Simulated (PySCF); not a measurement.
# singlet MgH+ at 6 levels

Wanted: a comparison of 6 runs (B3LYP/cc-pVTZ, M06-2X/cc-pVTZ, PBE0/cc-pVTZ, SVWN5/cc-pVTZ, r2SCAN/cc-pVTZ, revPBE/cc-pVTZ) of singlet MgH+. Input form: a Python script.

Program for the calculation: PySCF 2.14.0.

2 further runs of the same task are left out: 2 set aside as unsound or not needed.

### Step 1. The system as given

MgH+: 2 atoms, total charge +1, spin state singlet. SMILES of the parent species: `[MgH]`. The shape is that of a PBE0-D4/def2-TZVP optimisation. That shape belongs to the parent species and isn't relaxed for this state.

Bond lengths: Mg1–H2 1.743 Å.

### Step 2. The energy at B3LYP/cc-pVTZ (run 1)

File calc.py:

```python
from pyscf import gto, dft

system = gto.M(
    atom='''
Mg      -0.742670       0.243830      -0.385720
H        0.742670      -0.243830       0.385720
''',
    charge=1,
    verbose=3,
    basis='cc-pvtz',
    max_memory=1860,
)

mf = dft.RKS(system, xc='b3lyp')
mf.conv_tol = 1e-10
mf.grids.level = 5
mf.kernel()
if not mf.converged:
    mf = mf.newton().run(mf.mo_coeff, mf.mo_occ)

etot = mf.e_tot
print(f'total energy: {etot:.8f} hartree')
```

Run with:

```console
$ OMP_NUM_THREADS=1 python calc.py
```

Output:

```text
converged SCF energy = -200.390421817854
total energy: -200.39042182 hartree
```

It took 1.8 s on 1 thread of Arm Neoverse V2, shared host; peak memory 0.24 GiB.

### Step 3. The energy at M06-2X/cc-pVTZ (run 2)

File run.py:

```python
from pyscf import gto, dft

system = gto.M(
    atom=[
    ('Mg', (-0.742670, 0.243830, -0.385720)),
    ('H', (0.742670, -0.243830, 0.385720)),
],
    max_memory=1860,
    charge=1,
    basis='cc-pvtz',
    spin=0,
    verbose=4,
)

mf = dft.RKS(system, xc='m06-2x')
mf.grids.level = 5
mf.conv_tol = 1e-10
mf.kernel()
if not mf.converged:
    mf = mf.newton().run(mf.mo_coeff, mf.mo_occ)

e_final = mf.e_tot
print('E(%s) = %.9f' % ('M06-2X', e_final))
```

Run with:

```console
$ OMP_NUM_THREADS=1 python run.py
```

Output:

```text
PySCF version 2.14.0

[INPUT] num. atoms = 2
[INPUT] num. electrons = 12
[INPUT] charge = 1
[INPUT] spin (= nelec alpha-beta = 2S) = 0
[INPUT] symmetry False subgroup None
[INPUT] Mole.unit = angstrom
[INPUT] Symbol           X                Y                Z      unit          X                Y                Z       unit  Magmom
[INPUT]  1 Mg    -0.742670000000   0.243830000000  -0.385720000000 AA   -1.403442900931   0.460771920953  -0.728905160767 Bohr   0.0
[INPUT]  2 H      0.742670000000  -0.243830000000   0.385720000000 AA    1.403442900931  -0.460771920953   0.728905160767 Bohr   0.0

nuclear repulsion = 3.64254651376145
number of shells = 15
number of NR pGTOs = 78
number of NR cGTOs = 48
basis = cc-pvtz
ecp = {}

[... 52 lines left out ...]
converged SCF energy = -200.341265987837
E(M06-2X) = -200.341265988
```

Run time: 3 s. Hardware: 1 thread of Arm Neoverse V2, shared host; peak memory 0.26 GiB.

Runs 3 to 4 aren't shown in full; the table further down has their settings and results.

### Step 4. A single-point energy at r2SCAN/cc-pVTZ (run 5)

File job.py:

```python
from pyscf import gto, dft

mol = gto.M(
    atom=[
    ('Mg', (-0.742670, 0.243830, -0.385720)),
    ('H', (0.742670, -0.243830, 0.385720)),
],
    charge=1,
    verbose=3,
    max_memory=1860,
    basis='cc-pvtz',
)

mf = dft.RKS(mol)
mf.xc = 'r2scan'
mf.conv_tol = 1e-10
mf.grids.level = 5
mf.kernel()
if not mf.converged:
    mf = mf.newton().run(mf.mo_coeff, mf.mo_occ)

energy = mf.e_tot
print('E = %.10f Eh' % energy)
```

Run with:

```console
$ OMP_NUM_THREADS=1 python job.py
```

Output:

```text
converged SCF energy = -200.337952935494
E = -200.3379529355 Eh
```

It took 3 s on 1 thread of Arm Neoverse V2, shared host; peak memory 0.26 GiB.

### Step 5. A single-point energy at revPBE/cc-pVTZ (run 6)

File job.py:

```python
from pyscf import gto, dft

molecule = gto.Mole()
molecule.atom = '''
Mg    -1.403443     0.460772    -0.728905
H      1.403443    -0.460772     0.728905
'''
molecule.unit = 'bohr'
molecule.verbose = 3
molecule.max_memory = 1860
molecule.charge = 1
molecule.basis = 'cc-pvtz'
molecule.build()

mf = dft.RKS(molecule)
mf.xc = 'revpbe'
mf.grids.level = 5
mf.conv_tol = 1e-10
mf.kernel()
if not mf.converged:
    mf = mf.newton().run(mf.mo_coeff, mf.mo_occ)

energy = mf.e_tot
print(f'total energy: {energy:.8f} hartree')
```

Run with:

```console
$ OMP_NUM_THREADS=1 python job.py
```

Output:

```text
converged SCF energy = -200.328568996003
total energy: -200.32856900 hartree
```

Run time: 1.7 s. Hardware: 1 thread of Arm Neoverse V2, shared host; peak memory 0.24 GiB.

### Step 6. The series

| run | level | energy (Eh) | HOMO energy (eV) | LUMO energy (eV) | HOMO–LUMO gap (eV) | wall time |
| --- | --- | --- | --- | --- | --- | --- |
| 1 | B3LYP/cc-pVTZ | -200.390422 | -14.15 | -9.46 | 4.69 | 1.8 s |
| 2 | M06-2X/cc-pVTZ | -200.341266 | -15.24 | -8.37 | 6.87 | 3 s |
| 3 | PBE0/cc-pVTZ | -200.259565 | -14.18 | -9.02 | 5.16 | 1.6 s |
| 4 | SVWN5/cc-pVTZ | -199.407056 | -13.32 | -9.88 | 3.44 | 1.3 s |
| 5 | r2SCAN/cc-pVTZ | -200.337953 | -13.20 | -9.28 | 3.92 | 3 s |
| 6 | revPBE/cc-pVTZ | -200.328569 | -13.14 | -9.72 | 3.42 | 1.7 s |

### Step 7. What came out

```
            quantity          value
 run 6: total energy  -200.32857 Eh
  run 6: HOMO energy      -13.14 eV
  run 6: LUMO energy       -9.72 eV
run 6: HOMO–LUMO gap        3.42 eV
```

The HOMO–LUMO gap runs from 3.42 eV (revPBE/cc-pVTZ) to 6.87 eV (M06-2X/cc-pVTZ). Totals of different functionals can't be ranked against each other. All runs together took 12 s, the longest 3 s.
